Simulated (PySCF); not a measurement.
Gas-phase reaction: 2 C3H7 (i-propyl) + 2 C3H5 (allyl) = 3 C4H8 (1-butene)

Method: PySCF energies plus ideal-gas RRHO corrections (1 bar). Table values come from the NASA 1993 polynomials. S°(298 K) at PBE0/def2-TZVP differs from the NASA 1993 table for C3H5 (allyl) (-17 J/mol/K), C4H8 (1-butene) (-15 J/mol/K); whether the harmonic model or the table's entry is off was not settled. † marks an energy on the PBE0/def2-TZVP geometry and frequencies; other levels use their own. MP2 freezes the core. 6-31G* has spherical d functions here. Open shells (unrestricted): C3H7 (i-propyl) (multiplicity 2), C3H5 (allyl) (multiplicity 2); the rest are closed-shell singlets. MP2 isn't extrapolated to the basis-set limit; its ΔH°(298 K) is -569.9 kJ in def2-SVP and -588.0 kJ in def2-TZVPP. The harmonic model lacks anharmonicity and excited electronic states, which grow with temperature; levels with a mode under 35 cm⁻¹ are left out. Internal rotation in C3H7 (i-propyl), C4H8 (1-butene) is treated as a harmonic vibration of one conformer, which makes the entropy rough. The table's entry may be an old estimate for C3H7 (i-propyl), C3H5 (allyl) (not checked at source). Warning, spin contamination: C3H5 (allyl) (HF/6-31G*, HF/def2-TZVP†, MP2/def2-SVP†).

ΔH° and ΔS° at 298 K: table -526 kJ, -205 J/K; BLYP/def2-TZVP† -423 kJ, -225 J/K; HF/6-31G* -233 kJ, -218 J/K; HF/def2-TZVP† -246 kJ, -225 J/K; MP2/def2-SVP† -570 kJ, -225 J/K.

Q: With the heat capacities included, give log10 K at 500, 800, 1000, 1600, 2500 K for each.

A: 
```csv
T (K),table,BLYP/def2-TZVP†,HF/6-31G*,HF/def2-TZVP†,MP2/def2-SVP†
500,44.3,32.3,12.7,13.8,47.7
800,23.7,15.5,3.3,4.0,25.1
1000,16.9,9.9,0.2,0.7,17.6
1600,6.7,1.6,-4.6,-4.2,6.3
2500,0.8,-3.4,-7.4,-7.1,-0.3
```
Ten kJ in ΔG° is worth 1.04 decades in K at 500 K and 0.21 at 2500 K. Holding ΔH° and ΔS° at their 298 K values would give 0.3 (table), -2.9 (BLYP/def2-TZVP†), -6.5 (HF/6-31G*) at 2500 K.
